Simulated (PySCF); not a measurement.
Isomers of C3H7N.

All values: PBE0/def2-SVPD (PySCF) at PBE0-D3(BJ)/def2-SVP geometries, gas phase, one conformer each. Core orbitals are frozen in the response; Δα² is half the sum of the squared differences of the principal polarisabilities.

**Question.** Rank by polarisability anisotropy Δα, lowest first.
A. `[CH2:1]=[N:2][CH2:3][CH3:4]` with C1–N2–C3–C4 -122°
B. `CC(C)=N` (2-propanimine)
C. azetidine, `C1CNC1`

**Answer.** C (0.90 Å³), B (2.33 Å³), A (2.94 Å³).

**Question.** Rank by vertical ionisation energy (ΔSCF), highest first.
A. `[CH2:1]=[N:2][CH2:3][CH3:4]` with C1–N2–C3–C4 -122°
B. `[CH2:1]=[CH:2][CH2:3][NH2:4]` with C1–C2–C3–N4 128°, C2–C3–N4–H -68° and 174°
C. azetidine, `C1CCN1`
D. `CC(C)=N` (2-propanimine)

**Answer.** D (9.71 eV), A (9.58 eV), B (9.24 eV), C (8.77 eV).

**Question.** Rank by HOMO energy, highest first.
A. `CC(C)=N` (2-propanimine)
B. `[CH2:1]=[N:2][CH2:3][CH3:4]` with C1–N2–C3–C4 -122°
C. `C1CNC1` (azetidine)
D. `[NH2:1][CH:2]1[CH2:3][CH2:4]1` with H–N1–C2–C3 26° and 144° (cyclopropylamine)
E. `[CH2:1]=[CH:2][CH2:3][NH2:4]` with C1–C2–C3–N4 128°, C2–C3–N4–H -68° and 174°

**Answer.** C (-6.46 eV), D (-6.59 eV), E (-7.01 eV), B (-7.31 eV), A (-7.45 eV).

All values together:

```
 SMILES  μ (D)  HOMO (eV)  LUMO (eV)  α (Å³)  Δα (Å³)  ΔSCF removal energy (eV)
 C1CNC1   1.21      -6.46       0.87    6.53     0.90                      8.77
CC(C)=N   2.50      -7.45       0.09    6.89     2.33                      9.71
  C=CCN   1.26      -7.01       0.16    7.22     3.01                      9.24
 NC1CC1   1.20      -6.59       0.90    6.62     0.97                      8.87
  C=NCC   1.44      -7.31      -0.36    7.09     2.94                      9.58
```

Conformers: `[CH2:1]=[CH:2][CH2:3][NH2:4]` with C1–C2–C3–N4 128°, C2–C3–N4–H -68° and 174°; `[NH2:1][CH:2]1[CH2:3][CH2:4]1` with H–N1–C2–C3 26° and 144°; `[CH2:1]=[N:2][CH2:3][CH3:4]` with C1–N2–C3–C4 -122°.

**Question.** By how much does the ΔSCF value exceed −ε(HOMO) over the species that have both?

**Answer.** By 2.22 to 2.31 eV, 2.27 eV on average, over 5 species.

Cost: 5 timed runs behind this (TDDFT PBE0/def2-SVPD; inputs of 11 atoms) took 12 to 48 s of wall time each (median 20 s), on one thread of Arm Neoverse N1 or Arm Neoverse V1 (where recorded). Some hosts were shared, so the times are rough.
